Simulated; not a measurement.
Input file for the program: R-CCSD(T)/aug-cc-pVDZ on CH2O2 (SMILES O=CO) with ghost functions, monomers drawn apart or pushed together.

Input:
```yaml
crystal:
  periodic: [false, false, false]
  atoms:
    - {symbol: O, position_ang: [-0.56626816, 1.01867496, 3.76535828]}
    - {symbol: C, position_ang: [-0.22987153, 0.19082728, 4.57041053]}
    - {symbol: O, position_ang: [0.33496217, -0.98238407, 4.29261708]}
    - {symbol: H, position_ang: [-0.35001922, 0.30407137, 5.65583672]}
    - {symbol: H, position_ang: [0.43606857, -1.07079915, 3.32116975]}
basis:
  gaussian:
    orbitals: aug-cc-pVDZ
    ghost_atoms:
      - {symbol: C, position_ang: [0.21351775, -0.16382201, 0.47183912]}
      - {symbol: F, position_ang: [0.64902935, -1.24725251, 1.26612368]}
      - {symbol: H, position_ang: [-0.54645090, -0.54101360, -0.21009106]}
      - {symbol: H, position_ang: [-0.19081087, 0.59437511, 1.13834234]}
      - {symbol: H, position_ang: [1.07625775, 0.20849371, -0.07768059]}
magnetization: {spin_polarized: false}
correlation: {method: ccsd_t, electrons: outside_noble_gas}
scf: {lower_state_search: off}
```

It printed:

```
WARN dft: RAYON_NUM_THREADS=1 ignored (pool sized by the plan → 1); use --threads N
Functional definition: HF
these checks for a lower state are left out or cut short: stability, starts, cluster_reference, orbital_swaps, neighbouring_geometries, increment
integrals: 0.44 GiB planned
1345 factors; integrals over basis functions are off by at most 8.3e-4 eV
mean field: 0.37 GiB planned
mean field evaluation 1: about -5134.4455 eV, gradient 3.9e1 eV
mean field evaluation 2: about -5134.4470 eV, gradient 3.9e1 eV
mean field evaluation 4: about -5137.3862 eV, gradient 3.5e0 eV
mean field evaluation 8: about -5137.4303 eV, gradient 4.2e-1 eV
mean field -5137.43195557 eV, -188.7971420907 hartree, gradient 2.9e-6 eV, S^2 0.000000; 0 other end points of the search recorded, 0 dependent functions left out
3 core orbitals not correlated
reference -5137.43195557 eV, -188.7971420907 hartree; 9, 9 occupied and 148, 148 virtual orbitals, 1345 factors
second order -14.39811630 eV of doubles, -0.00000000 eV of singles
coupled cluster: 1.34 GiB planned
cycle   1  -14.18246543 eV  change    2.2e-1 eV  update   1.0e-1
cycle   2  -14.58417037 eV  change   -4.0e-1 eV  update   3.1e-2
cycle   3  -14.69373876 eV  change   -1.1e-1 eV  update   1.7e-2
cycle   4  -14.68346844 eV  change    1.0e-2 eV  update   4.0e-3
cycle   5  -14.68111243 eV  change    2.4e-3 eV  update   1.7e-3
cycle   6  -14.68189908 eV  change   -7.9e-4 eV  update   5.2e-4
cycle   7  -14.68176567 eV  change    1.3e-4 eV  update   2.0e-4
cycle   8  -14.68162070 eV  change    1.4e-4 eV  update   7.0e-5
cycle   9  -14.68162643 eV  change   -5.7e-6 eV  update   2.9e-5
cycle  10  -14.68164265 eV  change   -1.6e-5 eV  update   1.2e-5
perturbative correction -0.51885723 eV, -0.0190676514 hartree
Total energy: -5152.63245544 eV, -189.3557501577 hartree
Checks for a lower state left out: stability, starts, cluster_reference, orbital_swaps, neighbouring_geometries, increment
```

The run converged.

Cost: about 30 core-seconds (a rough figure).
